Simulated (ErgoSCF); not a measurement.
# AlO (oxoaluminum) at UPBE/6-31++G

Aim: the energy change on altering one bond length of AlO (oxoaluminum) at UPBE/6-31++G, from 2 runs. 

Program for the calculation: ErgoSCF 3.8.

## Step 1: The system as given

AlO: 2 atoms, total charge 0, spin state doublet. As SMILES, `[O]=[Al]`. The shape comes from GFN2-xTB, which is rough for such elements, and wasn't checked as a minimum.

Bond lengths: O1–Al2 1.570 Å.

## Step 2: The energy at UPBE/6-31++G

The input, run.inp:

```
set_nthreads("env")
molecule_inline Angstrom
O      0.000000     0.000000     0.000000
Al     0.000000     0.000000     1.570050
EOF
scf.use_diagonalization = 1
spin_polarization = 1
scf.max_number_of_iterations = 80
tmpdir = "."
XC.type = "GC2"
basis = "6-31++G"
scf.output_mulliken_pop = 1
run "PBE"
```

Run with:

```sh
$ ergo run.inp
```

The program printed:

```text
[...]
INDF Weighted mixed functional:
[...]
INSC Energy   1 =       -173.04337617811
[...]
INDE E_LUMO =         -0.19450497938
[...]
INSC Energy  36 =       -317.35480363104  ( diff     -0.000000000003070 )
[...]
RESC CONVERGED after  36 iterations.
RESC FINAL ENERGY:       -317.35480363104
RESC FINAL <S2> =          0.75354777639
[...]
INSC SCF: dipole_moment_x [atomic units] =       0.00000000
INSC SCF: dipole_moment_y [atomic units] =      -0.00000000
INSC SCF: dipole_moment_z [atomic units] =       1.62764538
[...]
```

Wall time 6.3 s (1 thread of Arm Neoverse N1, shared host); peak memory 0.26 GiB.

## Step 3: The distorted shape, same level

The input, input.ego:

```
set_nthreads("env")
spin_polarization = 1
scf.max_number_of_iterations = 80
tmpdir = "."
scf.output_mulliken_pop = 1
basis = "6-31++G"
scf.use_diagonalization = 1
XC.type = "GC2"
charge = 0
molecule_inline Angstrom
O  0.000000 0.000000 0.157050
Al 0.000000 0.000000 1.570050
EOF
run "PBE"
```

Run with:

```sh
$ ergo < input.ego
```

The program printed:

```text
[...]
INDF Weighted mixed functional:
[...]
INSC Energy   1 =       -172.89288180014
[...]
INDE E_LUMO =         -0.18782644907
[...]
INSC Energy  58 =       -317.29130740007  ( diff      0.000000000000341 )
[...]
RESC CONVERGED after  58 iterations.
RESC FINAL ENERGY:       -317.29130740007
RESC FINAL <S2> =          0.75292950125
[...]
INSC SCF: dipole_moment_x [atomic units] =      -0.00000000
INSC SCF: dipole_moment_y [atomic units] =       0.00000000
INSC SCF: dipole_moment_z [atomic units] =       1.49099197
[...]
```

It took 9.9 s on 1 thread of Arm Neoverse N1, shared host; peak memory 0.26 GiB.

## Step 4: Outcome

At UPBE/6-31++G:

| quantity | value |
| --- | --- |
| first shape: total energy | -317.35480 Eh |
| first shape: dipole moment | 4.14 D |
| first shape: ⟨S²⟩ | 0.754 |
| distorted shape: total energy | -317.29131 Eh |
| distorted shape: dipole moment | 3.79 D |
| distorted shape: ⟨S²⟩ | 0.753 |
| energy change with the O1–Al2 bond shortened from 1.570 to 1.413 Å | 1.728 eV |

In words: With the O1–Al2 bond shortened from 1.570 to 1.413 Å the energy rises by 1.73 eV (40 kcal/mol). The first shape isn't relaxed at this level, so the change isn't measured from a minimum.
